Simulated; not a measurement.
The cluster C5⁻. Total charge -1; doublet. Geometry PBE-D4/def2-SVPD.

```xyz
5

C    -1.2508   -0.6880   -0.1591
C    -0.2416   -0.1493    0.6526
C     0.9631    0.5116    0.9342
C     0.9753    0.1366   -0.4569
C    -0.4460    0.1890   -0.9709
```

At HF/def2-TZVPD the charge -1 doublet is spin-contaminated (final ⟨S²⟩ up to 0.95, 0.75 for a pure state). At PBE-D4/def2-TZVPD, revPBE-D4/def2-TZVPD the highest occupied level of the charge -1 doublet lies above zero (up to 0.31 eV). It is a level of α spin, whose loss leaves a singlet; that state wasn't run at this geometry and level. The electron is either unbound and held by the finite basis, or the level is raised by self-interaction error. Another isomer (doublet) lies 2.98 eV lower at PBE0-D4/def2-TZVPD; other spin states weren't run for this one.

Question: Estimate the α-spin orbital energies around the gap (eV) with HF/def2-TZVPD, PBE-D4/def2-TZVPD, revPBE-D4/def2-TZVPD, r2SCAN-D4/def2-TZVPD, PBE0-D4/def2-TZVPD.

Answer: 
| orbital | HF/def2-TZVPD | PBE-D4/def2-TZVPD | revPBE-D4/def2-TZVPD | r2SCAN-D4/def2-TZVPD | PBE0-D4/def2-TZVPD |
| --- | --- | --- | --- | --- | --- |
| HOMO−5 | -9.71 | -5.13 | -5.06 | -5.49 | -6.59 |
| HOMO−4 | -9.31 | -4.26 | -4.19 | -4.64 | -5.71 |
| HOMO−3 | -7.19 | -1.89 | -1.84 | -2.27 | -3.39 |
| HOMO−2 | -4.82 | -1.23 | -1.17 | -1.47 | -2.32 |
| HOMO−1 | -4.07 | -0.10 | -0.04 | -0.29 | -1.24 |
| HOMO | -3.87 | 0.25 | 0.31 | -0.03 | -0.95 |
| LUMO | 5.94 | 2.43 | 2.52 | 2.57 | 3.41 |
| LUMO+1 | 6.22 | 3.23 | 3.31 | 3.49 | 4.01 |
| LUMO+2 | 6.62 | 4.17 | 4.15 | 4.76 | 4.70 |
| LUMO+3 | 6.79 | 4.49 | 4.54 | 4.83 | 5.26 |
| LUMO+4 | 7.20 | 4.76 | 4.75 | 5.50 | 5.39 |
| LUMO+5 | 7.42 | 5.03 | 5.00 | 5.96 | 5.55 |
| β HOMO | -3.71 | 0.06 | 0.12 | -0.09 | -1.01 |
| β LUMO | 5.60 | 1.13 | 1.22 | 1.40 | 2.01 |

Time and hardware: 5 timed runs behind this (inputs of 5 atoms) took 1.8 to 3.5 s of wall time each (median 2 s), on 4 threads of Arm Neoverse V2. Among them: revPBE-D4/def2-TZVPD single point, 1.8 s; PBE-D4/def2-TZVPD single point, 2 s; PBE0-D4/def2-TZVPD single point, 2 s; r2SCAN-D4/def2-TZVPD single point, 3.5 s. Launch command: `dft run in.yaml --threads 4 --pin off --events-out ev --progress --plain --max-ram 3916MiB`. This isn't a like-for-like benchmark. The hosts were shared, and the program was a development build.
